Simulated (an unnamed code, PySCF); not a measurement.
For zinc-blende AlN (metastable phase), PBEsol-D3(BJ) (plane waves, PAW; the unnamed code) gives:

lattice parameter a: 4.352 Å
bulk modulus B0: 207 GPa
cohesive energy: 6.30 eV/atom

Problem. What does MP2 in PySCF (GTH pseudopotentials, Gaussian basis) give for the same quantities?

Solution. 
- lattice constant a: 4.364 Å (increases by 0.3 %)
- bulk modulus: 203 GPa (shrinks by 1.9 %)
- cohesive energy: 6.16 eV/atom (drops by 0.14 eV/atom)

Changes are worked out from the printed values. The MP2 values are uncertain by about 0.02 Å, 6 GPa and 0.12 eV/atom (k-mesh, basis and scatter against published values), so the two levels agree on lattice constant and bulk modulus within that uncertainty, and the drop in cohesive energy barely exceeds it.

Unless a cell is named, each level is at its own relaxed cell (PBEsol-D3(BJ) 10.31, MP2 10.39 Å³/atom).

The unnamed code's density-functional and Hartree–Fock values are scalar-relativistic unless marked +SOC, with PAW data made under PBE.
